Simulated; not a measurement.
Input file for the program: FCI/cc-pV(D+d)Z on SiH2 (SMILES [SiH2]), 2S+1 = 1, a spin state set in the input, which need not be the lowest. Files ending in .json are basis or fitting sets from the Basis Set Exchange.

Input:
```yaml
crystal:
  periodic: [false, false, false]
  atoms:
    - {symbol: Si, position_ang: [-0.00043887, 0.13285344, 0.00000000]}
    - {symbol: H, position_ang: [-1.08803321, -0.93357848, 0.00000000]}
    - {symbol: H, position_ang: [1.09417741, -0.92636972, 0.00000000]}
basis:
  gaussian:
    orbitals: cc-pV_D+d_Z.json
magnetization: {spin_polarized: false}
correlation: {method: fci, electrons: outside_noble_gas}
```

It printed:

```
WARN dft: RAYON_NUM_THREADS=2 ignored (pool sized by the plan → 2); use --threads N
Functional definition: HF
integrals: 0.01 GiB planned
620 factors; integrals over basis functions are off by at most 2.2e-7 eV
mean field: 0.07 GiB planned
mean field evaluation 1: about -7891.5891 eV, gradient 7.2e0 eV
mean field evaluation 2: about -7891.5891 eV, gradient 7.2e0 eV
mean field evaluation 4: about -7891.8953 eV, gradient 3.7e-1 eV
mean field evaluation 8: about -7891.8964 eV, gradient 7.8e-7 eV
mean field -7891.89641426 eV, -290.0218439046 hartree, gradient 2.9e-6 eV, S^2 0.000000; 0 other end points of the search recorded, 0 dependent functions left out; unrestricted orbitals would lower it
mean field evaluation 16: about -7891.9857 eV, gradient 2.9e-1 eV
5 core orbitals not correlated
reference -7891.89641426 eV, -290.0218439046 hartree; 3, 3 occupied and 25, 25 virtual orbitals, 620 factors
configuration interaction: 0.91 GiB planned
state -7895.17674479 eV, -290.1423938281 hartree
Total energy: -7895.17674479 eV, -290.1423938281 hartree
```

The run converged.

Cost: very roughly 9 core-seconds.
